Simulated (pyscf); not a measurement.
Single points on ωB97X-D3(BJ)/def2-SVP structures (PySCF, gas phase).

Q: Estimate by transition-state theory the rate constant of HS–Ga(Cl)–Cl + HCl -> H₂S + Cl–Ga(Cl)–Cl (singlet surface; Ga–S, Cl–H broken, H–S, Cl–Ga formed) at 1200 K, with ωB97M-D3(BJ)/def2-TZVP energies (ideal gas, 1 atm, RRHO with modes under 100 cm⁻¹ raised to 100, one conformer, R ln 2 for rigid chiral ones; no tunnelling).

A: The electronic barrier is 0.6 kcal/mol and the thermal terms add +42.0, so ΔG‡ = 42.5 kcal/mol. With k_BT/h = 2.50e+13 s⁻¹ and RT = 2.385 kcal/mol, and a volume of 1.64e-19 cm³ per molecule at 1 atm, k = 7.3e-14 cm³ molecule⁻¹ s⁻¹. Wigner's tunnelling factor for 684i cm⁻¹ would be 1.03. A shift of 1 kcal/mol in the barrier changes k by a factor 1.5. On the reactant side the descent ends in an adduct with a Cl–Ga contact, 7.8 kcal/mol under the separated species and 4.8 kcal/mol under the saddle at ωB97X-D3(BJ)/def2-TZVP. On the product side the descent ends in an adduct with a Ga–S contact, 19.5 kcal/mol under the separated species and 20.4 kcal/mol under the saddle at ωB97X-D3(BJ)/def2-TZVP. What is counted as formed (Cl–Ga) is already present as a longer contact in the reactant adduct; forming that adduct is a step of its own. What is counted as broken (Ga–S) persists as a longer contact in the product adduct; parting that adduct is a step of its own. At ωB97X-D3(BJ) the barrier from the zero used here is -3.0 kcal/mol. This is the saddle that the search found; another between the same sides may lie lower. Elements up to Kr have no core potential and no relativistic terms here.
